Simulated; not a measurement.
A set of related cells and their volume per atom.

Cell A: ScOF (Pbcm), 12 atoms in the cell; this is a structure built by hand that this text hasn't matched to a measured one, k-point mesh 8×8×6 on the run's own vectors.
```yaml
crystal:
  lattice:
    - [0.00000, 5.02305, 0.00000]
    - [0.00000, 0.00000, 5.34447]
    - [5.25434, 0.00000, 0.00000]
  atoms:
    - { symbol: Sc, position: [0.31273, 0.20200, 0.01898] }
    - { symbol: Sc, position: [0.68727, 0.70200, 0.98102] }
    - { symbol: Sc, position: [0.68727, 0.20200, 0.51898] }
    - { symbol: Sc, position: [0.31273, 0.70200, 0.48102] }
    - { symbol: F, position: [0.06017, 0.20200, 0.35367] }
    - { symbol: F, position: [0.93983, 0.70200, 0.64633] }
    - { symbol: F, position: [0.93983, 0.20200, 0.85367] }
    - { symbol: F, position: [0.06017, 0.70200, 0.14633] }
    - { symbol: O, position: [0.53351, 0.95200, 0.25000] }
    - { symbol: O, position: [0.46649, 0.45200, 0.75000] }
    - { symbol: O, position: [0.46649, 0.95200, 0.75000] }
    - { symbol: O, position: [0.53351, 0.45200, 0.25000] }
```

Cell B: ScOF (Pca2₁), 12 atoms in the cell; this is a structure built by hand that this text hasn't matched to a measured one, k-point mesh 8×8×6 on the run's own vectors.
```yaml
crystal:
  lattice:
    - [0.00000, 4.93267, 0.00000]
    - [0.00000, 0.00000, 5.31397]
    - [5.82872, 0.00000, 0.00000]
  atoms:
    - { symbol: Sc, position: [0.21066, 0.28504, 0.08236] }
    - { symbol: Sc, position: [0.78934, 0.78504, 0.91764] }
    - { symbol: Sc, position: [0.78934, 0.28504, 0.58236] }
    - { symbol: Sc, position: [0.21066, 0.78504, 0.41764] }
    - { symbol: O, position: [0.02957, 0.11562, 0.35649] }
    - { symbol: O, position: [0.97043, 0.61562, 0.64351] }
    - { symbol: O, position: [0.97043, 0.11562, 0.85649] }
    - { symbol: O, position: [0.02957, 0.61562, 0.14351] }
    - { symbol: F, position: [0.47980, 0.95534, 0.12973] }
    - { symbol: F, position: [0.52020, 0.45534, 0.87027] }
    - { symbol: F, position: [0.52020, 0.95534, 0.62973] }
    - { symbol: F, position: [0.47980, 0.45534, 0.37027] }
```

Computed with an electronic-structure code (plane waves, PAW), the program's default PAW set. Each column's cells are at rest at that level. Cells are local rest points, mostly with their start's symmetry. The meshes named are those of the closing points.

Values (Å³):

| system | PBE | r2SCAN (own geometry) |
|---|---|---|
| A | 11.75 | 11.40 |
| B | 12.73 | 12.39 |

With PBE the value of B exceeds that of A by 0.98 Å³. With r2SCAN (own geometry) the value of B exceeds that of A by 0.99 Å³.

The program is an electronic-structure code.
